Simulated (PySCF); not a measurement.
A series of substituents X on one scaffold: ethyl-X. All species are isolated molecules in the gas phase. One relaxed conformer stands for each flexible species; it need not be the lowest. Strings in code marks are SMILES.

The T1 excitation (TDA) from two functionals at the same geometries (B3LYP-D3(BJ)/def2-TZVP), both in PySCF: PBE-D3(BJ)/def2-TZVP and B3LYP-D3(BJ)/def2-TZVP. B3LYP has the VWN-RPA correlation part, as in Gaussian. Excitations are Tamm–Dancoff values on a coarser integration grid. The basis has no diffuse functions, so Rydberg states are missing or too high.

```csv
species,PBE-D3(BJ)/def2-TZVP (eV)
X = H,8.56
X = ethyl (`CCCC` (C–C–C–C torsion 180°)),7.91
X = chloro (`CCCl`),6.20
X = formyl (`CCC=O` (C–C–C–O torsion 124°)),3.49
X = boryl,4.74
X = borono (`C(C)B(O)O`),6.99
X = methylsulfinyl (`CC[S@](C)=O` (C–C–S–O torsion 44°)),4.81
X = carbamoyl (`CCC(N)=O` (C–C–C–O torsion 25°)),5.00
X = isocyano (`[C-]#[N+]CC`),5.71
X = cyclopropyl (`C1(CC)CC1` (C–C–C–C torsion 155°)),7.17
```

Task: What does B3LYP-D3(BJ)/def2-TZVP give for each?

Result: 
- X = H: 8.99
- X = ethyl (`CCCC` (C–C–C–C torsion 180°)): 8.46
- X = chloro (`CCCl`): 6.45
- X = formyl (`CCC=O` (C–C–C–O torsion 124°)): 3.66
- X = boryl: 5.13
- X = borono (`C(C)B(O)O`): 7.59
- X = methylsulfinyl (`CC[S@](C)=O` (C–C–S–O torsion 44°)): 5.08
- X = carbamoyl (`CCC(N)=O` (C–C–C–O torsion 25°)): 5.22
- X = isocyano (`[C-]#[N+]CC`): 5.94
- X = cyclopropyl (`C1(CC)CC1` (C–C–C–C torsion 155°)): 7.63
Over these rows, drawn at random from the members with no instability flagged (it was tested for open shells, ions and some series alone), PBE minus B3LYP-D3(BJ): mean -0.36 eV, from -0.60 eV to -0.17 eV.
